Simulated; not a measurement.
Species: lead atom, Pb, charge 0, multiplicity 3.

Quantity: singlet-triplet gap (E(singlet) - E(triplet); the singlet is one closed-shell determinant, which may describe it poorly; each state is the SCF solution reached for its spin; for the singlet the Hartree-Fock reference is unstable and T1 is 0.014), in kcal/mol. Valence correlation only, unless marked. Open shells are spin-unrestricted. No spin-orbit coupling. Frozen are the shells of the preceding noble gas and the d and f shells that filled before the atom's block. Past Kr the def2 sets carry scalar-relativistic core potentials. Basis-set limits of correlation are two-point, X^-3; Hartree-Fock from the larger set. [CCSD(T)-MP2]/basis is that difference in the basis named.

| level | program | singlet-triplet gap (kcal/mol) |
|---|---|---|
| PBE/def2-TZVPD | unnamed code | 22.8 |
| B3LYP/def2-TZVPD | unnamed code | 20.5 |
| CAM-B3LYP/def2-TZVPD | unnamed code | 21.1 |
| wB97M-V/def2-TZVPD | unnamed code | 20.4 |
| B2PLYP/def2-TZVPD | unnamed code | 21.7 |
| MP2/def2-SVPD | unnamed code | 28.8 |
| MP2/CBS(def2-TZVPPD,def2-QZVPPD) | unnamed code | 23.7 |
| RI-MP2/CBS(def2-TZVPPD,def2-QZVPPD) | unnamed code | 23.7 |
| RI-MP2/CBS(def2-TZVPPD,def2-QZVPPD)+[CCSD(T)-MP2]/def2-QZVPPD | unnamed code | 16.2 |
| CCSD(T)/CBS(def2-TZVPPD,def2-QZVPPD) | unnamed code | 16.6 |

The program is an electronic-structure code.
